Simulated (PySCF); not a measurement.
# PH2 (SMILES [PH2]) at NEVPT2(3,3)/6-31G

What is the energy change on altering one bond length of PH2 at NEVPT2(3,3)/6-31G? 

The calculation is run with PySCF 2.14.0.

13 further runs of the same task are left out: 2 that didn't finish, 11 set aside as unsound or not needed.

## (1) The molecule

The species is PH2 (3 atoms), meant as a doublet with charge 0. SMILES: `[PH2]`. Geometry: relaxed at GFN2-xTB.

Bond lengths: P1–H2 1.392 Å, P1–H3 1.392 Å. Angles: H2–P1–H3 91.4°.

## (2) The energy at NEVPT2(3,3)/6-31G

Input file input.py:

```python
import numpy
from pyscf import gto, scf, mp, mcscf, mrpt

mol = gto.M(
    atom='P 0.514470 -0.302750 0.252680; H 0.111510 1.027360 0.172420; H -0.625980 -0.724620 -0.425100',
    verbose=3,
    basis='6-31g',
    spin=1,
    max_memory=1860,
)

calc0 = scf.ROHF(mol)
calc0.conv_tol = 1e-10
calc0.kernel()
if not calc0.converged:
    calc0 = calc0.newton().run(calc0.mo_coeff, calc0.mo_occ)

pt = mp.MP2(scf.addons.convert_to_uhf(calc0)).run()
noons, natorbs = mcscf.addons.make_natural_orbitals(pt)
print('natural occupations', numpy.round(noons[:40], 4))
cas = mcscf.CASSCF(calc0, 3, 3)
cas.fix_spin_(ss=0.75)
cas.natorb = True
cas.kernel(natorbs)
e_pt2 = mrpt.NEVPT(cas).kernel()
e_final = cas.e_tot + e_pt2
print(f'total energy: {e_final:.8f} hartree')
```

Launch:

```
$ OMP_NUM_THREADS=1 python input.py
```

The log of the run:

```text
converged SCF energy = -341.807810003562
E(UMP2) = -341.857963053192  E_corr = -0.050153049630422
E(SCS-UMP2) = -341.862974776633  E_corr = -0.055164773070795
natural occupations [2.0000e+00 1.9999e+00 1.9999e+00 1.9998e+00 1.9998e+00 1.9908e+00
 1.9833e+00 1.9820e+00 9.9760e-01 1.7000e-02 1.2900e-02 6.0000e-03
 3.6000e-03 3.3000e-03 2.6000e-03 8.0000e-04 8.0000e-04]
CASSCF energy = -341.815910647128
CASCI E = -341.815910647128  E(CI) = -2.53532376551624  S^2 = 0.7500000
Sr    (-1)',   E = -0.00080737006352
Si    (+1)',   E = -0.00001449858443
Sijrs (0)  ,   E = -0.01142144240909
Sijr  (+1) ,   E = -0.00279585181774
Srsi  (-1) ,   E = -0.00871901527113
Srs   (-2) ,   E = -0.00374763585983
Sij   (+2) ,   E = -0.00263000670606
Sir   (0)' ,   E = -0.01734648554306
Nevpt2 Energy = -0.047482306254847
total energy: -341.86339295 hartree
```

Wall time 0.68 s (1 thread of Intel Xeon Platinum 8488C (Sapphire Rapids), shared host); peak memory 0.12 GiB.

## (3) The distorted shape, same level

Input file input.xyz:

```xyz
3

P      1.084717    -0.091807     0.591583
H      0.681757     1.238303     0.511323
H     -0.625980    -0.724620    -0.425100
```

Input file run.py:

```python
import numpy
from pyscf import gto, scf, mp, mcscf, mrpt

system = gto.M(
    atom='input.xyz',
    max_memory=1860,
    spin=1,
    basis='6-31g',
    verbose=4,
)

mf = scf.ROHF(system)
mf.conv_tol = 1e-10
mf.kernel()
if not mf.converged:
    mf = mf.newton().run(mf.mo_coeff, mf.mo_occ)

pt = mp.MP2(scf.addons.convert_to_uhf(mf)).run()
noons, natorbs = mcscf.addons.make_natural_orbitals(pt)
print('natural occupations', numpy.round(noons[:40], 4))
cas = mcscf.CASSCF(mf, 3, 3)
cas.fix_spin_(ss=0.75)
cas.natorb = True
cas.kernel(natorbs)
e_pt2 = mrpt.NEVPT(cas).kernel()
e_final = cas.e_tot + e_pt2
print('Final energy', e_final)
```

Launch:

```
$ OMP_NUM_THREADS=1 python run.py
```

The log of the run:

```text
PySCF version 2.14.0

[INPUT] num. atoms = 3
[INPUT] num. electrons = 17
[INPUT] charge = 0
[INPUT] spin (= nelec alpha-beta = 2S) = 1
[INPUT] symmetry False subgroup None
[INPUT] Mole.unit = angstrom
[INPUT] Symbol           X                Y                Z      unit          X                Y                Z       unit  Magmom
[INPUT]  1 P      1.084717000000  -0.091807000000   0.591583000000 AA    2.049818052660  -0.173490086318   1.117929849949 Bohr   0.0
[INPUT]  2 H      0.681757000000   1.238303000000   0.511323000000 AA    1.288334013505   2.340053529227   0.966260431191 Bohr   0.0
[INPUT]  3 H     -0.625980000000  -0.724620000000  -0.425100000000 AA   -1.182930759455  -1.369333344382  -0.803322575553 Bohr   0.0

nuclear repulsion = 9.71154859236164
number of shells = 11
number of NR pGTOs = 54
number of NR cGTOs = 17
basis = 6-31g
ecp = {}

[... 37 lines left out ...]
converged SCF energy = -341.742217603631
[... 33 lines left out ...]
sorting_mo_energy = False
[... 20 lines left out ...]
1-step CASSCF converged in   3 macro ( 19 JK   8 micro) steps
[... 2 lines left out ...]
Natural orbital (expansion on meta-Lowdin AOs) in CAS space
[... 9 lines left out ...]
CASSCF energy = -341.784071470245
[... 2 lines left out ...]
******** <class 'pyscf.mrpt.nevpt2.NEVPT'> ********
NEVPT2 (2e+1e, 3o), ncore = 7, nvir = 7
root = 0
Natural occ [1.83380042 1.         0.16619958]
Natural orbital (expansion on meta-Lowdin AOs) in CAS space
               #1        #2        #3
0 P 1s          -0.00062  -0.00000  -0.00084
0 P 2s           0.00768   0.00000   0.00694
0 P 3s          -0.02489   0.00000   0.11550
[... 13 lines of this table left out ...]
2 H 2s           0.03945  -0.00000  -0.01792
<CAS-nat-orb|mo-hf>  8      8        0.95106202
<CAS-nat-orb|mo-hf>  9      9       -0.99998457
<CAS-nat-orb|mo-hf>  10     10      -0.96661973
Sr    (-1)',   E = -0.00082812949629
Si    (+1)',   E = -0.00020675978023
Sijrs (0)  ,   E = -0.02080559433770
Sijr  (+1) ,   E = -0.00266311341595
Srsi  (-1) ,   E = -0.00593740025498
Srs   (-2) ,   E = -0.00113546938083
Sij   (+2) ,   E = -0.00063753733485
Sir   (0)' ,   E = -0.00498534558616
Nevpt2 Energy = -0.037199349586986
Final energy -341.8212708198325
```

Wall time 0.95 s (1 thread of Intel Xeon Platinum 8488C (Sapphire Rapids), shared host); peak memory 0.12 GiB.

## (4) Summary of results

Level: NEVPT2(3,3)/6-31G.

| quantity | value |
| --- | --- |
| first shape: total energy | -341.86339 Eh |
| first shape: dipole moment (Hartree–Fock density) | 1.24 D |
| distorted shape: total energy | -341.82127 Eh |
| distorted shape: dipole moment (Hartree–Fock density) | 1.10 D |
| energy change with the P1–H3 bond stretched from 1.392 to 2.088 Å | 1.146 eV |

With the P1–H3 bond stretched from 1.392 to 2.088 Å the energy rises by 1.15 eV (111 kJ/mol). The first shape isn't relaxed at this level, so the change isn't measured from a minimum. Mulliken charges (first shape) of the mean-field density run from -0.11 on H2 to +0.21 on P1; they depend strongly on the basis.
